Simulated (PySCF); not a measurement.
**NMR data sheet: N-Methylpyrrole**

```yaml
Formula: C5H7N
SMILES: Cn1cccc1
Point_group_of_the_computed_structure: C1
Degrees_of_unsaturation: 3
Carbon_signals: 3
Proton_signals: 3
```

Numbering as in the mapped SMILES `[CH3:1][n:2]1[cH:3][cH:4][cH:5][cH:6]1`; H(Xn) means a hydrogen on atom n.

PySCF 2.14.0 with density-fitted response routines calculation with B97-2/pcSseg-2 with gauge-including orbitals and PBE0-D3(BJ)/def2-TZVP geometry; non-relativistic Hamiltonian, one conformer, gas phase, rapidly exchanging positions averaged.

Scale: TMS for 1H and 13C; NH3 for 15N (reference shieldings calculated alike).

| carbon | δC, type | δH (multiplicity) | HMBC from (2–3 bonds) | span of the C tensor (ppm) |
| --- | --- | --- | --- | --- |
| C1 | 38.1, CH3 | 3.63 (s) | H(C3)/H(C6) | 62 |
| C3/C6 | 125.8, CH | 6.68 (m) | H(C3)/H(C6), H(C4)/H(C5), H(C1) | 142 |
| C4/C5 | 115.6, CH | 6.40 (m) | H(C3)/H(C6), H(C4)/H(C5) | 171 |

Other nuclei:
```tsv
atoms	nucleus	environment	δ (ppm)	σ (ppm)
N2	15N	pyrrole-type ring nitrogen	172.3	89.5
```

Carbon types of the structure: 4 × CH, 1 × CH3, which accounts for all hydrogens. δC 125.8: aromatic CH next to a ring nitrogen. δC 115.6: aromatic CH. δC 38.1: methyl carbon bonded to N; deshielded by the electronegative neighbour. δH 6.68: hydrogen on an aromatic CH next to a ring nitrogen; the ring current deshields protons in the ring plane. δH 3.63: hydrogen on a methyl carbon bonded to N; its carbon carries N, an electronegative neighbour.

Shifts are as computed. Against solution values, carbons near 30 ppm lie about +3 ppm off and those near 130 ppm about +7 ppm. Of 1211 compounds with measured shifts, 218 miss one by over three times the rms of a fit or turn the order of signals round; such compounds aren't used in these exercises. Experimental scales use liquid or dissolved standards, which lie at an offset from isolated NH3 (liquid NH3: subtract about 20 ppm). Unscaled 15N shifts of sp2 nitrogen come out 20 to 40 ppm too high even then. No couplings were computed; multiplicities are counted from neighbouring protons, with m where these are inequivalent, close in shift, in a saturated or five-membered ring or joined by F or P, and br s for small geminal =CH2 splittings.

Run time: the B97-2/pcSseg-2 NMR shielding run behind this (13 atoms in its input) needed 29 s on one thread of Arm Neoverse V2, with a peak memory of 1.3 GiB. The host was shared with other jobs.
